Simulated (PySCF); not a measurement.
## Unknown compound

An unknown has the formula C₃H₅NO. Its calculated NMR data are:

$^{1}$H NMR (300 MHz, computed): δ 3.40 (q, J = 7.5 Hz, 2H), 1.35 (t, J = 7.5 Hz, 3H).

$^{13}$C{$^{1}$H} NMR (computed): δ 124.0 (C), 38.9 (CH2), 21.3 (CH3).

[PySCF 2.14.0 with density-fitted response routines: spin–spin couplings from B3LYP/pcJ-1 (spin–dipole term only in couplings to heteroatoms); GFN2-xTB geometry; σ from GIAO-PBE0/pcSseg-1; single conformer; no solvent; rapidly exchanging positions averaged; non-relativistic]

δ = σ(ref) − σ, references computed at the same level: $^{1}$H, $^{13}$C against TMS.

Choose the structure that fits.
A. C/N=C/C=O
B. COCC#N
C. C=NC(C)=O
D. C=CNC=O
E. CCN=C=O

## Answers

E. 

1. The formula gives 2 degrees of unsaturation (no ring in the answer).
2. 3 carbon signals for 3 carbons: no two carbons are equivalent.
3. Carbon types of the structure: 1 × C, 1 × CH2, 1 × CH3, which accounts for all hydrogens.
4. δC 124.0: central carbon of a heterocumulene.
5. δC 38.9: sp3 CH2 bonded to N; pulled downfield by the heteroatom.
6. δC 21.3: methyl carbon; a saturated carbon with 1 carbon neighbour and no heteroatom attached.
7. δH 3.40: hydrogen on an sp3 CH2 bonded to N; its carbon carries N, which withdraws density.
8. δH 1.35: hydrogen on a methyl carbon.
9. The protons at 1.35 and 3.40 share a coupling of 7.5 Hz (vicinal).

The others: C=NC(C)=O would give 3 signals for carbon-bound and other non-exchanging H, not 2; C=CNC=O would give 4 signals for carbon-bound and other non-exchanging H, not 2; C/N=C/C=O would give 3 signals for carbon-bound and other non-exchanging H, not 2; COCC#N has carbons computed at 119.9, 59.9, 59.2.

Splittings below 1 Hz are ignored in the labels, and close J values are merged. Unscaled 3J(H,H) at this level run about 10 % above measured values. Shifts are as computed. Against solution values, carbons near 30 ppm lie about +3 ppm off and those near 130 ppm about +5 ppm. Of 1211 compounds with measured shifts, 218 miss one by over three times the rms of a fit or turn the order of signals round; such compounds aren't used in these exercises.

Wall-clock times with 10 atoms in the input: PBE0/pcSseg-1 NMR shielding (5 runs), 6.1 to 14 s each; B3LYP/pcJ-1 indirect spin-spin coupling, 22 s. They ran on one thread (processor not recorded). This isn't a like-for-like benchmark.
